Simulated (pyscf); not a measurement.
Elementary routes open to H₂P–GeH: (SMILES [PH2][GeH]) [singlet] + H₂ (SMILES [H][H]) in the gas phase (singlet surface):
A. H₂P–GeH₃ (SMILES [PH2][GeH3]) (H–H broken; Ge–H, Ge–H formed)
B. PH₃ (SMILES P) + GeH₂ (SMILES [GeH2]) [singlet] (Ge–P, H–H broken; H–P, Ge–H formed)

Single points on ωB97X-D3(BJ)/def2-SVP structures (PySCF, gas phase).

### Question
Rank the routes by free-energy barrier at 298 K, lowest first, for ωB97M-D3(BJ)/def2-TZVP energies (ideal gas, 1 atm, RRHO with modes under 100 cm⁻¹ raised to 100, one conformer, R ln 2 for chiral ones without a mode under 150 cm⁻¹).

### Answer
B (1.16 eV), A (1.20 eV)

Route B has the lowest barrier at this level, but by only 0.04 eV, too little to say which route is truly faster. The most stable products are those of A (ΔG = -1.00 eV), so whether the kinetic and the thermodynamic product differ stays open. B: On the product side the descent ends in a complex, 0.34 eV under the separated species and 0.64 eV under the saddle at ωB97X-D3(BJ)/def2-TZVP. Only these routes are compared; each barrier is that of the saddle found, and lower ones may exist. Elements up to Kr have no core potential and no relativistic terms here.
